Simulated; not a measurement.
Nudged elastic band run: C$_{2}$H$_{10}$Si

Input:

```yaml
crystal:
  periodic: [false, false, false]
  atoms:
    - { symbol: Si, position_ang: [-0.005479, 0.413188, 0.164858] }
    - { symbol: C, position_ang: [-0.230055, 0.389321, 2.030126] }
    - { symbol: H, position_ang: [-1.27068, 0.218535, 2.298322] }
    - { symbol: H, position_ang: [0.363272, -0.399834, 2.486368] }
    - { symbol: H, position_ang: [0.076166, 1.33383, 2.475234] }
    - { symbol: H, position_ang: [1.424869, 0.624543, -0.158902] }
    - { symbol: C, position_ang: [-1.035325, 1.762959, -0.64087] }
    - { symbol: H, position_ang: [-2.095322, 1.622205, -0.439468] }
    - { symbol: H, position_ang: [-0.754877, 2.745966, -0.267759] }
    - { symbol: H, position_ang: [-0.901244, 1.768081, -1.720192] }
    - { symbol: H, position_ang: [-0.392538, -0.903705, -0.394752] }
    - { symbol: H, position_ang: [1.096479, -3.100403, 0.957283] }
    - { symbol: H, position_ang: [1.549833, -3.430185, 1.434454] }
basis:
  gaussian: { orbitals: "6-31G*" }
hamiltonian:
  xc: { name: BHLYP }
neb:
  order_check: false
  images: 9
  f_tol: 0.05
  max_iterations: 27
  final_atoms:
    - { symbol: Si, position_ang: [0.26162523, -0.13348262, -1.17615598] }
    - { symbol: C, position_ang: [0.13421734, -0.14550369, 3.19634165] }
    - { symbol: H, position_ang: [-0.87711522, 0.22170344, 3.05221439] }
    - { symbol: H, position_ang: [0.33599367, -0.2389012, 4.2590092] }
    - { symbol: H, position_ang: [0.83991738, 0.55166557, 2.7563757] }
    - { symbol: H, position_ang: [1.6099417, 0.34688367, -0.80495016] }
    - { symbol: C, position_ang: [-1.04327503, 1.14471967, -0.73974391] }
    - { symbol: H, position_ang: [-2.03595527, 0.80006413, -1.01931972] }
    - { symbol: H, position_ang: [-1.04792138, 1.3468471, 0.32884335] }
    - { symbol: H, position_ang: [-0.85803923, 2.08327, -1.25709663] }
    - { symbol: H, position_ang: [0.25576745, -0.41244059, -2.62888199] }
    - { symbol: H, position_ang: [0.01118208, -1.40436438, -0.46231857] }
    - { symbol: H, position_ang: [0.23876028, -1.1159601, 2.72038467] }
  initial_path:
    images:
      - { positions_ang: [[-0.005479, 0.413188, 0.164858], [-0.230055, 0.389321, 2.030126], [-1.27068, 0.218535, 2.298322], [0.363272, -0.399834, 2.486368], [0.076166, 1.33383, 2.475234], [1.424869, 0.624543, -0.158902], [-1.035325, 1.762959, -0.64087], [-2.095322, 1.622205, -0.439468], [-0.754877, 2.745966, -0.267759], [-0.901244, 1.768081, -1.720192], [-0.392538, -0.903705, -0.394752], [1.096479, -3.100403, 0.957283], [1.549833, -3.430185, 1.434454]] }
      - { positions_ang: [[-0.00216324, 0.33027161, 0.13259846], [-0.18764259, 0.313601, 2.06876812], [-1.2202531, 0.11310707, 2.35515826], [0.44126544, -0.45765609, 2.51065449], [0.10028509, 1.27421955, 2.49840601], [1.41870565, 0.50217882, -0.2200497], [-1.0042349, 1.71241597, -0.64052196], [-2.06146433, 1.54626642, -0.53073528], [-0.78015445, 2.65664909, -0.18590237], [-0.79343085, 1.792076, -1.68523332], [-0.44516924, -0.96370745, -0.41277477], [1.01262833, -2.78567274, 0.88096072], [1.34672718, -2.98924824, 1.45337334]] }
      - { positions_ang: [[0.00115253, 0.24735522, 0.10033892], [-0.14523018, 0.23788099, 2.10741024], [-1.16982621, 0.00767914, 2.41199453], [0.51925888, -0.51547819, 2.53494097], [0.12440418, 1.2146091, 2.52157803], [1.4125423, 0.37981464, -0.28119741], [-0.9731448, 1.66187295, -0.64017393], [-2.02760666, 1.47032785, -0.62200255], [-0.80543189, 2.56733217, -0.10404573], [-0.6856177, 1.81607101, -1.65027464], [-0.49780047, -1.0237099, -0.43079754], [0.92877766, -2.47094249, 0.80463843], [1.14362136, -2.54831149, 1.47229268]] }
      - { positions_ang: [[0.00446829, 0.16443883, 0.06807938], [-0.10281777, 0.16216099, 2.14605236], [-1.11939931, -0.09774879, 2.46883079], [0.59725233, -0.57330028, 2.55922746], [0.14852326, 1.15499864, 2.54475004], [1.40637895, 0.25745046, -0.34234511], [-0.9420547, 1.61132992, -0.63982589], [-1.99374899, 1.39438927, -0.71326983], [-0.83070934, 2.47801526, -0.0221891], [-0.57780455, 1.84006601, -1.61531596], [-0.55043171, -1.08371235, -0.44882031], [0.84492699, -2.15621223, 0.72831615], [0.94051554, -2.10737473, 1.49121202]] }
      - { positions_ang: [[0.00778406, 0.08152244, 0.03581984], [-0.06040535, 0.08644099, 2.18469449], [-1.06897241, -0.20317672, 2.52566706], [0.67524577, -0.63112238, 2.58351394], [0.17264235, 1.09538819, 2.56792206], [1.4002156, 0.13508628, -0.40349282], [-0.9109646, 1.56078689, -0.63947786], [-1.95989132, 1.3184507, -0.80453711], [-0.85598678, 2.38869834, 0.05966753], [-0.4699914, 1.86406101, -1.58035728], [-0.60306295, -1.1437148, -0.46684308], [0.76107632, -1.84148198, 0.65199386], [0.73740972, -1.66643797, 1.51013136]] }
      - { positions_ang: [[0.01109982, -0.00139395, 0.0035603], [-0.01799294, 0.01072099, 2.22333661], [-1.01854552, -0.30860465, 2.58250332], [0.75323921, -0.68894447, 2.60780043], [0.19676144, 1.03577774, 2.59109407], [1.39405225, 0.0127221, -0.46464052], [-0.8798745, 1.51024387, -0.63912982], [-1.92603365, 1.24251212, -0.89580438], [-0.88126423, 2.29938143, 0.14152417], [-0.36217825, 1.88805602, -1.5453986], [-0.65569419, -1.20371725, -0.48486586], [0.67722565, -1.52675172, 0.57567158], [0.5343039, -1.22550122, 1.5290507]] }
      - { positions_ang: [[0.06120491, -0.02781168, -0.23238295], [0.01244912, -0.02052395, 2.41793761], [-0.99025946, -0.20254303, 2.67644554], [0.6697901, -0.59893582, 2.93804218], [0.32539263, 0.9389553, 2.6241504], [1.43723014, 0.07955442, -0.53270245], [-0.91255461, 1.43713903, -0.65925264], [-1.94801797, 1.15402253, -0.92050745], [-0.91459566, 2.10887456, 0.178988], [-0.46135044, 1.92709882, -1.4877382], [-0.47340186, -1.04546192, -0.91366908], [0.54401694, -1.50227425, 0.36807355], [0.47519518, -1.20359299, 1.76731749]] }
      - { positions_ang: [[0.11130999, -0.05422942, -0.46832621], [0.04289117, -0.05176889, 2.61253862], [-0.9619734, -0.09648142, 2.77038775], [0.58634099, -0.50892716, 3.26828394], [0.45402382, 0.84213287, 2.65720672], [1.48040803, 0.14638673, -0.60076438], [-0.94523471, 1.36403419, -0.67937545], [-1.9700023, 1.06553293, -0.94521052], [-0.94792709, 1.91836769, 0.21645184], [-0.56052264, 1.96614161, -1.43007781], [-0.29110953, -0.88720659, -1.34247231], [0.41080822, -1.47779678, 0.16047552], [0.41608645, -1.18168477, 2.00558429]] }
      - { positions_ang: [[0.16141507, -0.08064715, -0.70426946], [0.07333323, -0.08301382, 2.80713963], [-0.93368734, 0.0095802, 2.86432996], [0.50289188, -0.41891851, 3.59852569], [0.582655, 0.74531044, 2.69026305], [1.52358592, 0.21321904, -0.66882631], [-0.97791482, 1.29092935, -0.69949827], [-1.99198662, 0.97704333, -0.96991359], [-0.98125852, 1.72786083, 0.25391567], [-0.65969484, 2.00518441, -1.37241742], [-0.1088172, -0.72895126, -1.77127554], [0.27759951, -1.45331931, -0.04712251], [0.35697773, -1.15977655, 2.24385108]] }
      - { positions_ang: [[0.21152015, -0.10706488, -0.94021272], [0.10377529, -0.11425876, 3.00174064], [-0.90540128, 0.11564182, 2.95827217], [0.41944278, -0.32890985, 3.92876745], [0.71128619, 0.648488, 2.72331937], [1.56676381, 0.28005135, -0.73688823], [-1.01059492, 1.21782451, -0.71962109], [-2.01397094, 0.88855373, -0.99461666], [-1.01458995, 1.53735396, 0.29137951], [-0.75886703, 2.04422721, -1.31475702], [0.07347512, -0.57069592, -2.20007876], [0.14439079, -1.42884185, -0.25472054], [0.297869, -1.13786832, 2.48211788]] }
      - { positions_ang: [[0.26162523, -0.13348262, -1.17615598], [0.13421734, -0.14550369, 3.19634165], [-0.87711522, 0.22170344, 3.05221439], [0.33599367, -0.2389012, 4.2590092], [0.83991738, 0.55166557, 2.7563757], [1.6099417, 0.34688367, -0.80495016], [-1.04327503, 1.14471967, -0.73974391], [-2.03595527, 0.80006413, -1.01931972], [-1.04792138, 1.3468471, 0.32884335], [-0.85803923, 2.08327, -1.25709663], [0.25576745, -0.41244059, -2.62888199], [0.01118208, -1.40436438, -0.46231857], [0.23876028, -1.1159601, 2.72038467]] }
```

Command:

```bash
$ dft run input.yaml --threads 1 --pin off --max-ram 2048MiB --backend cpu --events-out ev --progress --plain --runs-dir out
```

Output, in part (warnings, iteration lines):

```
NEB end point (image 0): max|allowed force component| = 1.597e-2 eV/Å (the criterion of neb.relax_end_points is 1.000e-2)
NEB end point (image 10): max|allowed force component| = 2.836e-2 eV/Å (the criterion of neb.relax_end_points is 1.000e-2)
NEB iter   1: max|band force component| = 6.417e0 eV/Å  barrier→ = 6.5975 eV  barrier← = 7.0735 eV  Δτ_max = 0.2000 Å  (249 SCF iters)
NEB iter   2: max|band force component| = 3.691e0 eV/Å  barrier→ = 4.0914 eV  barrier← = 4.5674 eV  Δτ_max = 0.2000 Å  (233 SCF iters)
NEB iter   3: max|band force component| = 2.475e0 eV/Å  barrier→ = 2.9067 eV  barrier← = 3.3827 eV  Δτ_max = 0.1991 Å  (231 SCF iters)
NEB iter   4: max|band force component| = 1.018e0 eV/Å  barrier→ = 3.5391 eV  barrier← = 4.0151 eV  Δτ_max = 0.1992 Å  (230 SCF iters)
NEB iter   5: max|band force component| = 1.402e0 eV/Å  barrier→ = 3.9822 eV  barrier← = 4.4582 eV  Δτ_max = 0.1002 Å  (230 SCF iters)
NEB iter   6: max|band force component| = 8.521e-1 eV/Å  barrier→ = 3.9646 eV  barrier← = 4.4406 eV  Δτ_max = 0.1014 Å  (237 SCF iters)
NEB iter   7: max|band force component| = 9.124e-1 eV/Å  barrier→ = 3.6957 eV  barrier← = 4.1717 eV  Δτ_max = 0.1004 Å  (231 SCF iters)
NEB iter   8: max|band force component| = 8.060e-1 eV/Å  barrier→ = 3.3462 eV  barrier← = 3.8222 eV  Δτ_max = 0.0918 Å  (228 SCF iters)
NEB iter   9: max|band force component| = 1.009e0 eV/Å  barrier→ = 3.2219 eV  barrier← = 3.6979 eV  Δτ_max = 0.0464 Å  (225 SCF iters)
NEB iter  10: max|band force component| = 6.898e-1 eV/Å  barrier→ = 2.9704 eV  barrier← = 3.4464 eV  Δτ_max = 0.0458 Å  (226 SCF iters)
NEB iter  11: max|band force component| = 1.972e0 eV/Å  barrier→ = 2.8957 eV  barrier← = 3.3717 eV  CI = image 5  Δτ_max = 0.0918 Å  (219 SCF iters)
NEB iter  12: max|band force component| = 2.136e0 eV/Å  barrier→ = 3.0012 eV  barrier← = 3.4772 eV  CI = image 5  Δτ_max = 0.1804 Å  (219 SCF iters)
NEB iter  13: max|band force component| = 2.696e0 eV/Å  barrier→ = 3.0772 eV  barrier← = 3.5531 eV  CI = image 5  Δτ_max = 0.1953 Å  (225 SCF iters)
NEB iter  14: max|band force component| = 3.152e0 eV/Å  barrier→ = 3.2302 eV  barrier← = 3.7062 eV  CI = image 5  Δτ_max = 0.1994 Å  (222 SCF iters)
NEB iter  15: max|band force component| = 2.795e0 eV/Å  barrier→ = 3.5449 eV  barrier← = 4.0209 eV  CI = image 5  Δτ_max = 0.2000 Å  (225 SCF iters)
NEB iter  16: max|band force component| = 1.021e0 eV/Å  barrier→ = 3.8712 eV  barrier← = 4.3472 eV  CI = image 5  Δτ_max = 0.1922 Å  (231 SCF iters)
NEB iter  17: max|band force component| = 8.081e-1 eV/Å  barrier→ = 3.7640 eV  barrier← = 4.2400 eV  CI = image 5  Δτ_max = 0.1354 Å  (225 SCF iters)
NEB iter  18: max|band force component| = 3.874e-1 eV/Å  barrier→ = 3.7376 eV  barrier← = 4.2136 eV  CI = image 5  Δτ_max = 0.0881 Å  (228 SCF iters)
NEB iter  19: max|band force component| = 2.778e-1 eV/Å  barrier→ = 3.7206 eV  barrier← = 4.1966 eV  CI = image 5  Δτ_max = 0.0743 Å  (227 SCF iters)
NEB iter  20: max|band force component| = 2.042e-1 eV/Å  barrier→ = 3.7080 eV  barrier← = 4.1840 eV  CI = image 5  Δτ_max = 0.0861 Å  (229 SCF iters)
NEB iter  21: max|band force component| = 1.382e-1 eV/Å  barrier→ = 3.6951 eV  barrier← = 4.1711 eV  CI = image 5  Δτ_max = 0.0872 Å  (225 SCF iters)
NEB iter  22: max|band force component| = 2.256e-1 eV/Å  barrier→ = 3.6813 eV  barrier← = 4.1573 eV  CI = image 5  Δτ_max = 0.0437 Å  (226 SCF iters)
NEB iter  23: max|band force component| = 2.044e-1 eV/Å  barrier→ = 3.6740 eV  barrier← = 4.1500 eV  CI = image 5  Δτ_max = 0.0438 Å  (229 SCF iters)
NEB iter  24: max|band force component| = 1.395e-1 eV/Å  barrier→ = 3.6672 eV  barrier← = 4.1431 eV  CI = image 5  Δτ_max = 0.0437 Å  (229 SCF iters)
NEB iter  25: max|band force component| = 7.779e-2 eV/Å  barrier→ = 3.6607 eV  barrier← = 4.1367 eV  CI = image 5  Δτ_max = 0.0870 Å  (230 SCF iters)
NEB iter  26: max|band force component| = 1.011e-1 eV/Å  barrier→ = 3.6507 eV  barrier← = 4.1267 eV  CI = image 5  Δτ_max = 0.0875 Å  (228 SCF iters)
NEB iter  27: max|band force component| = 1.313e-1 eV/Å  barrier→ = 3.6414 eV  barrier← = 4.1174 eV  CI = image 5  Δτ_max = 0.0437 Å  (234 SCF iters)
Error: NEB band did not converge after 27 iterations: max|band force component| = 1.31e-1 eV/Å (threshold 5.0e-2); raise `neb.max_iterations` in a new run, which can start from the last band evaluated (`neb.initial_path`, with `crystal.atoms` and `neb.final_atoms` set to its first and last images), …
```

The run ended unconverged. The band didn't meet its force threshold, so its energies are provisional: the largest band force was still 0.13 eV/Å, and over the last iterations the top moved between 3.64 and 3.66 eV. The orbitals stay closed-shell, which can raise the energy where a bond breaks towards radicals; this wasn't checked here.

Final band (atoms are numbered from 1 in the order of the input):

```
image  path coordinate (Å)  energy (kcal/mol)  Si1–C2 (Å)  H12–H13 (Å)  Si1–H12 (Å)
    0                 0.00                0.0        1.88         0.74         3.77
    1                 0.78                0.2        1.88         0.74         3.45
    2                 1.56                1.2        1.88         0.73         3.15
    3                 2.34                7.4        1.90         0.73         2.66
    4                 3.12               30.6        1.96         0.74         2.15
    5                 3.91               84.0        2.22         1.10         1.72
    6                 4.89               24.6        2.84         1.54         1.50
    7                 5.88               -3.3        3.36         1.81         1.47
    8                 6.88              -10.2        3.88         2.38         1.48
    9                 7.88              -11.0        4.24         2.80         1.48
   10                 8.88              -11.0        4.37         3.20         1.48
```

Run time: 15 min on 1 thread of Intel(R) Xeon(R) Platinum 8259CL CPU @ 2.50GHz (Skylake/Cascade Lake) (shared host), peak memory 0.16 GiB.
